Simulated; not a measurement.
Relaxed structures of C$_{3}$H$_{4}$N (charge -1), closed shell (PBE0-D4/def2-TZVPD; forces vanish, vibrations not checked; lower isomers may exist, and structures with a doubtful reference or unclear bonds are left out; Å). Computed with an electronic-structure code (basis: def2-TZVPPD); correlated methods freeze the cores.

Q: Rank them by CCSD(T) energy, lowest first, and give each one's height above the lowest. Links in brackets join atoms within 1.22 times the sum of their covalent radii (1.1 for two metals). (Judge from chemistry; the value comes from the calculation.)
A.
C₃H₄N ([C]1[CH][CH2][NH]1), total charge -1
```
8
angstrom
C -1.4258 0.0309 0.5695
N -0.6195 1.2641 0.7837
C 0.4656 0.6997 -0.0516
C -0.4813 -0.4332 -0.3123
H 0.7711 1.3603 -0.8864
H 1.3791 0.4567 0.5210
H -0.4475 -1.2761 -0.9989
H -0.3684 1.4206 1.7573
```
B.
C₃H₄N ([C][C][CH2][NH2]), total charge -1
```
8
angstrom
C -1.0477 0.1852 0.7287
N 1.0929 0.1850 -0.5346
C -1.7489 0.8273 1.5254
C -0.1742 -0.5157 -0.2047
H 0.8188 1.1089 -0.8591
H 1.5373 0.3828 0.3584
H -0.6785 -0.7084 -1.1629
H 0.1116 -1.5070 0.1762
```
C.
C₃H₄N ([C]1[CH2][CH2][N]1), total charge -1
```
8
angstrom
C -1.3243 -0.0742 0.7374
N -0.5798 0.9985 0.9373
C 0.5056 0.5744 0.0441
C -0.2875 -0.7038 -0.2498
H 0.6807 1.2508 -0.8122
H 1.4814 0.4414 0.5455
H -0.6405 -0.8370 -1.2825
H 0.1644 -1.6502 0.0803
```
D.
C₃H₄N ([CH]1[CH2][CH][N]1), total charge -1
```
8
angstrom
C -1.2076 -0.2064 0.9431
N -0.4292 0.8964 1.1223
C 0.4619 0.5218 0.1632
C -0.3032 -0.7548 -0.1500
H -2.3013 -0.1782 0.9853
H 1.5418 0.6738 0.2600
H -0.7525 -0.8252 -1.1517
H 0.2232 -1.6946 0.0734
```

A: The calculation gives: B (0.00 kcal/mol), C (12.16 kcal/mol), D (15.89 kcal/mol), A (23.08 kcal/mol). Heights count from the lowest.

The T1 diagnostic stays at or below 0.017. The restricted Hartree–Fock reference is unstable towards an unrestricted one at one or more of these structures.

For scale, one of the runs: CCSD(T)/def2-TZVPPD, 216 basis functions, launched by `dft run in.yaml --threads 2 --pin off --events-out ev --progress --plain --max-ram 4352MiB`. The run took 120 s on 2 CPU threads of an Arm Neoverse V1 (shared host), with 3.4 GiB of host memory at its peak.
